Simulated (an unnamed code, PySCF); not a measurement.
C2H5O, SMILES [O]CC (connectivity only; charge and spin as stated), charge -1, multiplicity 1. Atoms are numbered in the order given.

```xyz
8

C     -0.1813     1.1871     0.0000
C      0.4770    -0.2203     0.0000
O     -0.3957    -1.2352     0.0000
H      0.5709     2.0032     0.0000
H     -0.8236     1.2935    -0.8913
H     -0.8236     1.2935     0.8913
H      1.1888    -0.2113     0.8901
H      1.1888    -0.2113    -0.8901
```
Charge -1, spin multiplicity 1.

Coordinates come from a ωB97X-D3(BJ)/def2-SVPD optimisation. The spin state was assumed, not searched. The isomer is the one that the SMILES or the coordinates give; other isomers of the formula were not compared.

Two levels are set side by side: PBE-D3(BJ)/def2-SVPD (unnamed code) and ωB97X-D3(BJ)/def2-SVPD (PySCF). Each level has its own optimised geometry; the coordinates shown are those of the second. Frequencies come from the Hessian of PySCF at each geometry. Differences are taken from unrounded values.

```csv
quantity,ωB97X-D3(BJ)
mean bond length (Å),1.213
bond C1–C2 (Å),1.554
bond C2–O3 (Å),1.339
bond C1–H4 (Å),1.110
bond C1–H5 (Å),1.104
bond C1–H6 (Å),1.104
bond C2–H7 (Å),1.140
bond C2–H8 (Å),1.140
highest harmonic wavenumber (cm⁻¹),3100
mean harmonic wavenumber (cm⁻¹),1584
zero-point energy (kcal/mol),40.76
```

Q: What does PBE-D3(BJ) give, and how far is it from ωB97X-D3(BJ)? (An estimate is asked for; the answer gives what the named calculation found.)

A: 
| quantity | PBE-D3(BJ) | PBE-D3(BJ) minus ωB97X-D3(BJ) |
|---|---|---|
| mean bond length (Å) | 1.222 | 0.009 |
| bond C1–C2 (Å) | 1.561 | 0.007 |
| bond C2–O3 (Å) | 1.334 | -0.004 |
| bond C1–H4 (Å) | 1.119 | 0.009 |
| bond C1–H5 (Å) | 1.112 | 0.008 |
| bond C1–H6 (Å) | 1.112 | 0.008 |
| bond C2–H7 (Å) | 1.157 | 0.017 |
| bond C2–H8 (Å) | 1.157 | 0.017 |
| highest harmonic wavenumber (cm⁻¹) | 2995 | -105 |
| mean harmonic wavenumber (cm⁻¹) | 1508 | -76 |
| zero-point energy (kcal/mol) | 38.79 | -1.97 |

Exact exchange, which PBE lacks, usually shortens and stiffens bonds. The C–C and C–H bonds here follow that trend in length, but the C–O bond doesn't: it is slightly shorter in PBE. Differences between two approximate levels are no errors against the true value.
